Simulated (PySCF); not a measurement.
**C₆H₇+: electronic excitations at several levels of theory**

How much do the electronic excitations of C₆H₇+ (`C1=C[CH+]CC=C1`) depend on the level of theory, and what does each level cost?

Computed with PySCF 2.14.0, with density-fitted response routines of our own, on a single molecule in the gas phase. Atoms are numbered from 0 throughout.

**1. The starting structure**

13 atoms, charge 1, multiplicity 1; geometry from: GFN2-xTB. The atoms were then displaced at random by about 0.03 Å, so the start is not that level's minimum.

Bonds of the start (Å): C0–C1 1.36, C1–C2 1.40, C2–C3 1.35, C3–C4 1.41, C4–C5 1.37, C5–C0 1.51, C0–H6 1.08, C1–H7 1.11, C2–H8 1.06, C3–H9 1.17, C3–H10 1.20, C4–H11 1.08, C5–H12 1.08.

**2. Geometry optimisation at PBE0-D3(BJ)/def2-SVP**

What the job is given:

```
{"job": {"xc": "PBE0", "basis": "def2-SVP", "d3": "d3bj", "grid": 1, "shake": 0.03, "kind": "geom"}, "charge": 1, "multiplicity": 1}
C      1.488360     0.363580    -0.249080
C      1.124710    -0.938720    -0.155290
C     -0.201950    -1.345720     0.062150
C     -1.127530    -0.370540     0.218830
C     -0.879250     1.007760     0.047690
C      0.410740     1.423050    -0.164810
H      2.476490     0.747370    -0.433720
H      1.985170    -1.629890    -0.264930
H     -0.379560    -2.374680     0.234800
H     -2.065180    -0.644260    -0.420820
H     -1.763340    -0.540770     1.224300
H     -1.638430     1.768680     0.181700
H      0.591630     2.483020    -0.294090
```

The run is started by

```console
OMP_NUM_THREADS=1 python probes_run.py task.json out
```

This one command runs all jobs of the session in turn.

Standard output:

```text
step   0  E = -232.07637873  max force = 0.129669
step   1  E = -232.09895127  max force = 0.041665
step   2  E = -232.09510179  max force = 0.052336
step   3  E = -232.10838009  max force = 0.007095
step   4  E = -232.10922596  max force = 0.005258
step   5  E = -232.10932214  max force = 0.001732
step   6  E = -232.10932978  max force = 0.001660
step   7  E = -232.10933538  max force = 0.000919
step   8  E = -232.10933844  max force = 0.000171
optimisation converged
```

Run time: 31 s. Hardware: 1 thread of Intel Xeon 6975P-C, shared host; peak memory 0.49 GiB.

The steps of the relaxation: (the energy doesn't fall at every step)

```
step  energy from step 0 (eV)  largest force component (eV/Å)
   0                   0.0000                          6.6679
   1                  -0.6142                          2.1425
   2                  -0.5095                          2.6912
   3                  -0.8708                          0.3648
   4                  -0.8938                          0.2704
   5                  -0.8964                          0.0891
   6                  -0.8966                          0.0854
   7                  -0.8968                          0.0473
   8                  -0.8969                          0.0088
```

Close pairs (by a distance rule), those that changed most:

```
  bond  before (Å)  after (Å)  change (Å)
 C2–C3       1.354      1.461      +0.108
 C0–C5       1.514      1.410      -0.104
C3–H10       1.202      1.115      -0.087
 C0–C1       1.355      1.410      +0.054
 C3–H9       1.168      1.116      -0.052
 C3–C4       1.411      1.461      +0.051
 C2–H8       1.058      1.094      +0.036
 C1–C2       1.405      1.371      -0.033
```

The next job starts from the end point, and lists it.

```
                         at the end point                value
  point group (found at 0.08 Å tolerance)                  C2v
rotational constants (GHz, main isotopes)  5.441, 5.323, 2.733
```

**3. Excited states and response: HF/def2-SVPD**

What the job is given:

```
{"job": {"kind": "uv", "xc": "HF", "basis": "def2-SVPD", "ip": true}, "charge": 1, "multiplicity": 1}
C      1.416908     0.433868    -0.278852
C      1.153494    -0.944313    -0.141758
C     -0.130923    -1.352900     0.111757
C     -1.214092    -0.380002     0.237845
C     -0.874055     1.033153     0.085970
C      0.416749     1.420944    -0.167702
H      2.445162     0.751850    -0.481048
H      1.966581    -1.666460    -0.237680
H     -0.369613    -2.415038     0.223634
H     -2.039525    -0.644477    -0.464352
H     -1.751307    -0.536938     1.202487
H     -1.673996     1.774147     0.179015
H      0.676476     2.475047    -0.282585
```

With the program's defaults for keys left out, this is: TDDFT HF/def2-SVPD, vertical, gas phase, core orbitals frozen in the response.

Standard output:

```text
final grid: 104856 points
cycle   1  E = -230.7317293110  dE =  1.850e+00  |g| = 5.372e-01  |ddm| = 7.467e+00
cycle   2  E = -230.8330434582  dE = -1.013e-01  |g| = 1.954e-01  |ddm| = 2.041e+00
cycle   3  E = -230.8442264817  dE = -1.118e-02  |g| = 6.515e-02  |ddm| = 1.219e+00
cycle   4  E = -230.8459574384  dE = -1.731e-03  |g| = 1.374e-02  |ddm| = 2.574e-01
cycle   5  E = -230.8461077271  dE = -1.503e-04  |g| = 7.432e-03  |ddm| = 7.584e-02
cycle   6  E = -230.8461580098  dE = -5.028e-05  |g| = 3.692e-03  |ddm| = 3.518e-02
cycle   7  E = -230.8461731816  dE = -1.517e-05  |g| = 7.716e-04  |ddm| = 2.530e-02
cycle   8  E = -230.8461739675  dE = -7.859e-07  |g| = 2.258e-04  |ddm| = 5.502e-03
cycle   9  E = -230.8461739950  dE = -2.752e-08  |g| = 6.414e-05  |ddm| = 1.199e-03
cycle  10  E = -230.8461739983  dE = -3.325e-09  |g| = 1.670e-05  |ddm| = 5.009e-04
cycle  11  E = -230.8461739985  dE = -1.730e-10  |g| = 2.323e-06  |ddm| = 1.421e-04
converged SCF energy = -230.8461739985

Static polarisability (au): isotropic 62.036, principal 38.797 70.977 76.335

Singlet excitations
state   eV       nm        f      main configurations
  1   4.2027    295.0   0.11894   H->L 0.97
  2   6.5807    188.4   0.17138   H-1->L 0.89
  3   6.6653    186.0   0.00000   H-2->L 0.92
  4   6.8452    181.1   0.00696   H-3->L 0.86
  5   7.6034    163.1   0.57482   H->L+1 0.86, H-1->L 0.08
  6   8.5547    144.9   0.00053   H-4->L 0.68, H-2->L+1 0.18
  7   8.7667    141.4   0.00000   H->L+2 0.89
  8   8.8241    140.5   0.00000   H-3->L+1 0.43, H-7->L 0.35, H-6->L 0.11
  9   9.2530    134.0   0.00000   H-6->L 0.59, H-7->L 0.22
 10   9.4034    131.9   0.22159   H-1->L+1 0.86

Triplet excitations (Tamm-Dancoff, eV): 2.2406 3.7467 4.9890 6.2652
Vertical ionisation energy (delta-SCF) = 13.6903 eV
Vertical electron affinity (delta-SCF) = 6.4855 eV
```

It took 9.3 s on 1 thread of Intel Xeon 6975P-C, shared host; peak memory 0.74 GiB.

The orbitals next to the gap, with their largest atomic shares:

```
orbital      eV                      atoms
 HOMO−3  -19.42  C3 15 %, C1 12 %, C5 12 %
 HOMO−2  -19.13  C5 13 %, C1 13 %, C4 13 %
 HOMO−1  -17.34  C0 24 %, C5 20 %, C1 20 %
   HOMO  -15.12  C1 21 %, C5 21 %, C2 19 %
   LUMO   -4.92  C0 27 %, C4 17 %, C2 17 %
 LUMO+1   -1.79  C2 18 %, C4 18 %, C1 16 %
 LUMO+2   -1.27  C4 14 %, C2 14 %, C3 13 %
```

With each of the 10 states as a Gaussian band of 0.4 eV half-width at 1/e, the curve within the window shown has maxima at 295 nm (ε 4,800), 188 nm (ε 7,200), 163 nm (ε 23,000), 132 nm (ε 9,000) L/(mol cm). Beyond the last state computed it falls off for lack of states. The curve at chosen wavelengths:

```json
{"nm": "128", "ε (L/mol/cm)": "5112"}
{"nm": "137", "ε (L/mol/cm)": "4388"}
{"nm": "145", "ε (L/mol/cm)": "204"}
{"nm": "154", "ε (L/mol/cm)": "6230"}
{"nm": "163", "ε (L/mol/cm)": "23263"}
{"nm": "171", "ε (L/mol/cm)": "11628"}
{"nm": "180", "ε (L/mol/cm)": "5021"}
{"nm": "188", "ε (L/mol/cm)": "7158"}
{"nm": "197", "ε (L/mol/cm)": "4298"}
{"nm": "206", "ε (L/mol/cm)": "1013"}
{"nm": "214", "ε (L/mol/cm)": "154"}
{"nm": "223", "ε (L/mol/cm)": "11"}
{"nm": "232", "ε (L/mol/cm)": "2"}
{"nm": "240", "ε (L/mol/cm)": "14"}
{"nm": "249", "ε (L/mol/cm)": "106"}
{"nm": "258", "ε (L/mol/cm)": "481"}
{"nm": "266", "ε (L/mol/cm)": "1266"}
{"nm": "275", "ε (L/mol/cm)": "2646"}
{"nm": "284", "ε (L/mol/cm)": "4050"}
{"nm": "292", "ε (L/mol/cm)": "4751"}
{"nm": "301", "ε (L/mol/cm)": "4625"}
{"nm": "309", "ε (L/mol/cm)": "3867"}
{"nm": "318", "ε (L/mol/cm)": "2733"}
{"nm": "327", "ε (L/mol/cm)": "1697"}
{"nm": "335", "ε (L/mol/cm)": "1015"}
{"nm": "344", "ε (L/mol/cm)": "522"}
```

Ground-state properties from the same run:

```
           property  computed
polarisability (Å³)      9.19
 HOMO–LUMO gap (eV)     10.20
      −ε(HOMO) (eV)     15.12
```

**4. Excited states and response: LDA/def2-SVPD**

The job, as its differences from that of step 3:

```diff
@@ -1,2 +1,2 @@
-{"job": {"kind": "uv", "xc": "HF", "basis": "def2-SVPD", "ip": true}, "charge": 1, "multiplicity": 1}
+{"job": {"kind": "uv", "xc": "LDA", "basis": "def2-SVPD", "ip": true}, "charge": 1, "multiplicity": 1}
 C      1.416908     0.433868    -0.278852
```

With the program's defaults for keys left out, this is: TDDFT LDA/def2-SVPD, vertical, gas phase, core orbitals frozen in the response.

Standard output:

```text
coarse grid: 10856 points
cycle   1  E = -230.1350845248  dE =  7.956e-01  |g| = 3.214e-01  |ddm| = 1.642e+01
cycle   2  E = -230.1056926178  dE =  2.939e-02  |g| = 4.500e-01  |ddm| = 3.843e+00
cycle   3  E = -230.1588511815  dE = -5.316e-02  |g| = 1.083e-01  |ddm| = 1.685e+00
cycle   4  E = -230.1610546053  dE = -2.203e-03  |g| = 6.447e-02  |ddm| = 3.577e-01
cycle   5  E = -230.1622665958  dE = -1.212e-03  |g| = 1.396e-02  |ddm| = 2.030e-01
cycle   6  E = -230.1623149840  dE = -4.839e-05  |g| = 5.441e-03  |ddm| = 4.772e-02
cycle   7  E = -230.1623225769  dE = -7.593e-06  |g| = 2.601e-04  |ddm| = 2.032e-02
final grid: 104856 points
cycle   8  E = -230.2295390895  dE = -4.377e-05  |g| = 3.087e-03  |ddm| = 2.294e-01
cycle   9  E = -230.2295360522  dE =  3.037e-06  |g| = 4.523e-03  |ddm| = 3.550e-02
cycle  10  E = -230.2295414263  dE = -5.374e-06  |g| = 1.070e-03  |ddm| = 2.193e-02
cycle  11  E = -230.2295417369  dE = -3.106e-07  |g| = 4.074e-04  |ddm| = 2.879e-03
cycle  12  E = -230.2295417887  dE = -5.183e-08  |g| = 7.157e-05  |ddm| = 1.358e-03
cycle  13  E = -230.2295417899  dE = -1.172e-09  |g| = 3.906e-05  |ddm| = 2.524e-04
cycle  14  E = -230.2295417903  dE = -3.997e-10  |g| = 4.959e-06  |ddm| = 1.035e-04
converged SCF energy = -230.2295417903

Static polarisability (au): isotropic 63.621, principal 39.147 74.435 77.280

Singlet excitations
state   eV       nm        f      main configurations
  1   4.2134    294.3   0.10687   H->L 0.97
  2   4.4462    278.9   0.00002   H-1->L 1.00
  3   4.7851    259.1   0.00355   H-3->L 1.00
  4   5.3904    230.0   0.04618   H-2->L 0.74, H->L+1 0.24
  5   6.3368    195.7   0.00018   H-4->L 0.97
  6   6.6456    186.6   0.00000   H-5->L 1.00
  7   6.9000    179.7   0.00312   H-1->L+1 0.98
  8   7.0556    175.7   0.00000   H-3->L+1 0.99
  9   7.2011    172.2   0.53882   H->L+1 0.66, H-2->L 0.23
 10   7.3510    168.7   0.05345   H-2->L+1 0.80, H->L+2 0.18

Triplet excitations (Tamm-Dancoff, eV): 2.6770 4.0545 4.2678 4.4434
Vertical ionisation energy (delta-SCF) = 15.7131 eV
Vertical electron affinity (delta-SCF) = 6.6292 eV
```

It took 29 s on 1 thread of Intel Xeon 6975P-C, shared host; peak memory 0.53 GiB.

Key values: HOMO -12.59 eV, LUMO -9.55 eV; lowest singlet 4.21 eV.

(Continued in part 2 of 2.)
